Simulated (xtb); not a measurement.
xtb input:

```bash
xtb mol.xyz --gfnff --opt tight --chrg 0 --uhf 0
```
mol.xyz:
```
8

C      0.00197616    -0.00690468     0.76306921
C     -0.00197616     0.00690468    -0.76306921
H      0.00893178     1.00657845     1.16924397
H     -0.88080553    -0.51392193     1.15778982
H      0.88088652    -0.52414704     1.15313496
H     -0.00893178    -1.00657845    -1.16924397
H     -0.88088652     0.52414704    -1.15313496
H      0.88080553     0.51392193    -1.15778982
```

Question: Predict the final energy.

Answer: -1.07202 Eh (GFN-FF).
